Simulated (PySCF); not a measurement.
Telling isomers of C₅H₆ apart by NMR

No relativistic terms, one computed conformer, isolated molecule, fast rotation and ring inversion assumed for equivalent nuclei. Geometry: PBE0-D3(BJ)/def2-SVP; PBE0/pcSseg-1 with gauge-including orbitals; J couplings at B3LYP/pcJ-1 (spin–dipole term left out of most H,H and C,H couplings); PySCF 2.14.

References, each an isolated molecule treated in the same way: TMS for 1H (σref 31.27) and 13C (σref 184.41). Multiplet labels drop J under 1 Hz and among equivalent protons, and merge close values. Unscaled 3J(H,H) run several per cent high. Vicinal couplings that depend on rotamer populations or ring flexing (ring, CH–CH, X–H and H–F types) are those of the one conformer. Shifts are as computed. Against solution values, carbons near 30 ppm lie about +2 ppm off and those near 130 ppm about +5 ppm (rms about the fit 1.9 ppm; single classes can miss by 10 ppm). Of 1328 compounds with measured shifts, 309 miss one by over three times the rms of a fit or turn the order of signals round; such compounds aren't used in these exercises. Signals without a measured value on file couldn't be tested in this way; 1H shifts scatter by 0.2 ppm about their fit, and single ones miss by 0.5 ppm.

(1) Tabulate the signals of `C=CC1C=C1`, `C=C1C=C1C` and their relative energies.

(2) What is the quickest way to tell C=CC1C=C1 from C=C1C=C1C?

Answers

(1) 
```tsv
SMILES	carbon types	δC	δH	E rel. (kcal/mol)
C=CC1C=C1	4×CH 1×CH2	156.6, 123.5, 119.1, 25.1	7.44 (d, 2H), 5.55 (m, 1H), 5.27 (m, 1H), 5.23 (m, 1H), 2.14 (m, 1H)	5.9
C=C1C=C1C	2×C 1×CH 1×CH2 1×CH3	149.7, 132.5, 127.9, 62.0, 12.8	7.64 (d of quint, 1H), 3.79 (d, 1H), 3.76 (d, 1H), 2.26 (d, 3H)	0.0
```

Energies are electronic energies at PBE0/pcSseg-1 on these geometries, without zero-point or thermal terms, each for the one conformer computed, which needn't be the lowest.

(2) Count the carbon signals: 4 against 5. The first has a three-membered-ring carbon (CH) at 25.1 ppm, the second a fully substituted alkene carbon (C) at 149.7 ppm. Their most deshielded carbons lie at 156.6 and 149.7 ppm.

Wall-clock times with 11 atoms in the input: PBE0/pcSseg-1 NMR shielding (2 runs), 5.5 to 8.1 s each; B3LYP/pcJ-1 indirect spin-spin coupling (2 runs), 12 to 14 s each. They ran on one thread (processor not recorded). This isn't a like-for-like benchmark.
